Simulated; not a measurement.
in.yaml

```yaml
crystal:
  periodic: [false, false, false]
  atoms:
    - {symbol: N, position_ang: [0.000000, 0.000000, 0.372379]}
    - {symbol: Na, position_ang: [0.000000, 0.000000, -1.772153]}
    - {symbol: H, position_ang: [0.000000, 0.000000, 1.399774]}
basis:
  gaussian: {orbitals: STO-3G}
magnetization: {spin_polarized: false, initial_magnetization: 1}
correlation: {method: ccsdtqp, electrons: outside_noble_gas}
scf: {lower_state_search: off}
output: {forces: true}
```

```sh
$ dft run in.yaml --threads 1 --pin off --events-out ev --progress --plain --max-ram 2393MiB
```

(1) One thing in this input was set wrong on purpose, beside settings that are merely unusual. What is the gravest fault, and what does the program do?

Results:

(1) A method name that the input doesn't accept. How the run ends: refused.
```
Error: YAML parse error: error: line 10 column 23: unknown variant `ccsdtqp`, expected one of mp2, rpa, ccsd, ccsd_t, bccd, bccd_t, ccsdt, ccsdt_q, ccsdt_q_b, ccsdtq, fci, sc_nevpt2, fic_nevpt4_sd, fic_mrcisd_q, fic_mrcisd_q_relaxed
  --> <input>:10:23
   |
 8 |   gaussian: {orbitals: STO-3G}
 9 | magnetization: {spin_polarized: false, initial_magnetization: 1}
10 | correlation: {method: ccsdtqp, electrons: outside_noble_gas}
   |                       ^ unknown variant `ccsdtqp`, expected one of mp2, rpa, ccsd, ccsd_t, bccd, bccd_t, ccsdt, ccsdt_q, ccsdt_q_b, ccsdtq, fci, sc_nevpt2, fic_nevpt4_sd, fic_mrcisd_q, fic_mrcisd_q_relaxed
11 | scf: {lower_state_search: off}
12 | output: {forces: true}
   |
```

Run time: the CCSD(T)/STO-3G run behind this (3 atoms in its input) lasted 0.03 s of wall time on one thread of Arm Neoverse V1. The host was shared with other jobs. The program was a development build.
